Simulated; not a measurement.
A run for the program: R-CCSD(T)/aug-cc-pV(D+d)Z on C2H3N (SMILES CC#N) with ghost functions, monomers drawn apart or pushed together. Files ending in .json are basis or fitting sets from the Basis Set Exchange.

Input:
```yaml
crystal:
  periodic: [false, false, false]
  atoms:
    - {symbol: C, position_ang: [-1.53955337, -0.16538326, 5.23386411]}
    - {symbol: C, position_ang: [-0.09458012, -0.08502254, 5.10054140]}
    - {symbol: N, position_ang: [1.04705365, -0.02131882, 4.98248235]}
    - {symbol: H, position_ang: [-1.97744015, 0.83029443, 5.16312211]}
    - {symbol: H, position_ang: [-1.95027882, -0.78644576, 4.43761535]}
    - {symbol: H, position_ang: [-1.80611504, -0.60166788, 6.19653512]}
basis:
  gaussian:
    orbitals: aug-cc-pV_D+d_Z.json
    ghost_atoms:
      - {symbol: Si, position_ang: [0.18319018, 0.13841816, 0.10814634]}
      - {symbol: H, position_ang: [-0.21476420, 0.16738880, -1.31923529]}
      - {symbol: H, position_ang: [-0.23661418, -1.15587201, 0.69274846]}
      - {symbol: H, position_ang: [-0.51448566, 1.23481046, 0.81859879]}
      - {symbol: H, position_ang: [1.64530193, 0.30294759, 0.22479007]}
magnetization: {spin_polarized: false}
correlation: {method: ccsd_t, electrons: outside_noble_gas}
scf: {lower_state_search: off}
```

The head of its log:

```
WARN dft: RAYON_NUM_THREADS=2 ignored (pool sized by the plan → 2); use --threads N
Functional definition: HF
these checks for a lower state are left out or cut short: stability, starts, cluster_reference, orbital_swaps, neighbouring_geometries, increment
integrals: 0.50 GiB planned
1466 factors; integrals over basis functions are off by at most 1.6e-3 eV
mean field: 0.42 GiB planned
mean field evaluation 1: about -3587.7182 eV, gradient 3.1e1 eV
mean field evaluation 2: about -3587.7206 eV, gradient 3.1e1 eV
mean field evaluation 4: about -3590.2955 eV, gradient 4.6e0 eV
mean field evaluation 8: about -3590.3701 eV, gradient 2.6e-4 eV
mean field -3590.37014672 eV, -131.9436692518 hartree, gradient 2.8e-6 eV, S^2 0.000000; 0 other end points of the search recorded, 0 dependent functions left out
3 core orbitals not correlated
reference -3590.37014672 eV, -131.9436692518 hartree; 8, 8 occupied and 153, 153 virtual orbitals, 1466 factors
```

Give the final energy of this run.

-132.4203 hartree (reference determinant -131.9437, T1 diagnostic 0.012).
